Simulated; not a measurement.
Molecule: trimethylsilane, C₃H₁₀Si (charge 0, singlet). 
Coordinates optimised at B3LYP-D3(BJ)/def2-TZVP:
```
Si
H 1 1.4890
C 1 1.8781 2 108.69
H 3 1.0921 1 111.24 2 60.09
H 3 1.0921 4 107.79 1 122.20
H 3 1.0929 4 107.78 5 116.09
C 1 1.8781 2 108.69 3 120.00
H 7 1.0921 1 111.24 2 -60.09
H 7 1.0921 8 107.79 1 -122.20
H 7 1.0929 8 107.78 9 -116.09
C 1 1.8781 2 108.69 7 120.00
H 11 1.0921 1 111.24 2 -60.09
H 11 1.0921 12 107.79 1 -122.20
H 11 1.0929 12 107.78 13 -116.09
```


Quantity: enthalpy of formation at 298 K (from the atomisation energy, B3LYP-D3(BJ)/def2-TZVP harmonic zero-point and thermal terms from the program, and the atoms' enthalpies of formation in the G2/97 table, which holds older values for B and Si; no spin-orbit terms, and no core term in the frozen-core levels), in kcal/mol. Cores are frozen in the correlated levels unless marked. UHF or UKS for open shells. Spin-orbit coupling is left out. No relativistic terms. The coupled-cluster limit lacks core correlation, which all-electron functionals hold. CBS(X,Y): correlation extrapolated as X^-3; Hartree-Fock from the larger set.

| level | program | enthalpy of formation at 298 K (kcal/mol) |
|---|---|---|
| BHLYP-D3(BJ)/def2-TZVPD | unnamed code + dftd3 | -18.8 |
| CAM-B3LYP-D3(BJ)/def2-TZVPD | unnamed code + dftd3 | -40.3 |
| B2GP-PLYP-D4/def2-TZVPD | unnamed code + dftd4 | -19.5 |
| MP2/STO-3G | unnamed code | -137.3 |
| MP2/cc-pV(Q+d)Z | unnamed code | -29.3 |
| SCS-MP2/aug-cc-pV(Q+d)Z | unnamed code | -37.0 |

Estimate the value at CCSD(T)/CBS(aug-cc-pV(T+d)Z,aug-cc-pV(Q+d)Z) as computed with an electronic-structure code.

-36.2 kcal/mol, so SCS-MP2/aug-cc-pV(Q+d)Z differs from it by -0.8 kcal/mol.
